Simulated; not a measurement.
## Two structures, one formula

The two ends of one reaction step of CH4FNO2, closed shell (PBE0-D4/def2-TZVP).

A:

```
9
angstrom
H 0.3364 -1.3460 0.5481
N 0.3423 -0.9070 -0.3600
C -0.0461 0.3674 -0.4386
O -0.0002 0.8509 -1.6843
O -0.4119 1.0524 0.5082
H -0.3454 0.1794 1.8202
F -0.2081 -0.5590 2.4194
H 0.6299 -1.4061 -1.1805
H -0.2968 1.7680 -1.6327
```

B:

H1  (0.202, -1.220, 1.147)
N2  (0.341, -0.929, -0.309)
C3  (-0.013, 0.282, -0.475)
O4  (-0.020, 0.898, -1.651)
O5  (-0.412, 1.047, 0.521)
H6  (-0.372, 0.503, 1.346)
F7  (-0.023, -0.988, 2.101)
H8  (0.624, -1.397, -1.157)
H9  (-0.326, 1.804, -1.523)
(Å)

Basis: def2-TZVPP; cores frozen in the correlated methods. B3LYP uses VWN-RPA correlation.

Question: Which structure is lower at CCSD(T), and by how much? (To be estimated.)

Answer: The calculation gives: A, by 63.4 kJ/mol (electronic energy, against the other). By their contacts, A is a complex of CH₃NO₂ ([NH2][C]([O])[OH]) + HF and B is a complex of CH₃NO₂ ([NH][C]([OH])[OH]) + HF.

All methods give the same order:

```
      method  E(B) − E(A) (kJ/mol)
       SPW92                  45.7
      PBE-D4                  57.8
     BLYP-D4                  62.1
   r2SCAN-D4                  61.3
      B97M-V                  66.3
     PBE0-D4                  62.4
    B3LYP-D4                  65.3
  r2SCAN0-D4                  64.4
    BHLYP-D4                  70.9
CAM-B3LYP-D4                  65.1
     wB97X-V                  66.3
     wB97M-V                  64.2
      B2PLYP                  66.7
    PBE-QIDH                  65.7
  RPA on PBE                  61.9
          HF                  85.4
         MP2                  65.0
        CCSD                  66.7
     CCSD(T)                  63.4
```

The T1 diagnostic stays at or below 0.014.

Labels in which every atom is bracketed show which atoms are joined, not bond orders.

For scale, one of the runs: CCSD(T)/def2-TZVPP, 211 basis functions, launched by `dft run in.yaml --threads 4 --pin off --events-out ev --progress --plain --max-ram 9574MiB`. Hardware: 4 CPU threads of an Arm Neoverse V1, shared host. Wall time 88 s; peak host memory 3.4 GiB.
